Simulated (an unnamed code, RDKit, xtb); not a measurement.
System: ethyl chloride, C2H5Cl (charge 0, singlet). SMILES: CCCl

Atoms: C1, C2, Cl3, H4, H5, H6, H7, H8. Bonds: C1-C2, C1-Cl3, C1-H4, C1-H5, C2-H6, C2-H7, C2-H8.

Optimised bond lengths (Å) and angles (degrees) at several levels: GFN-FF with xtb; MMFF94 with RDKit; HF/def2-TZVP with the unnamed code; PBE/def2-TZVP with the unnamed code; B3LYP-D3(BJ)/def2-TZVP with the unnamed code; wB97X-V/def2-TZVP with the unnamed code; MP2/def2-TZVP with the unnamed code.

```tsv
coordinate	GFN-FF	MMFF94	HF/def2-TZVP	PBE/def2-TZVP	B3LYP-D3(BJ)/def2-TZVP	wB97X-V/def2-TZVP	MP2/def2-TZVP
C1-C2	1.505	1.514	1.513	1.515	1.512	1.515	1.512
C1-Cl3	1.756	1.777	1.796	1.808	1.811	1.789	?
C1-H4	1.094	1.094	1.078	1.097	1.087	1.090	?
C2-H6	1.093	1.095	1.086	1.102	1.093	1.095	?
C2-H7	1.092	1.095	1.082	1.098	1.090	1.092	1.090
C2-C1-Cl3	110.3	110.5	111.5	111.6	111.4	111.2	?
C2-C1-H4	111.6	110.8	111.9	112.1	112.1	111.8	111.8
```

Some entries are withheld; supply them.


- C1-Cl3, MP2/def2-TZVP: 1.788
- C1-H4, MP2/def2-TZVP: 1.089
- C2-H6, MP2/def2-TZVP: 1.092
- C2-C1-Cl3, MP2/def2-TZVP: 111.0
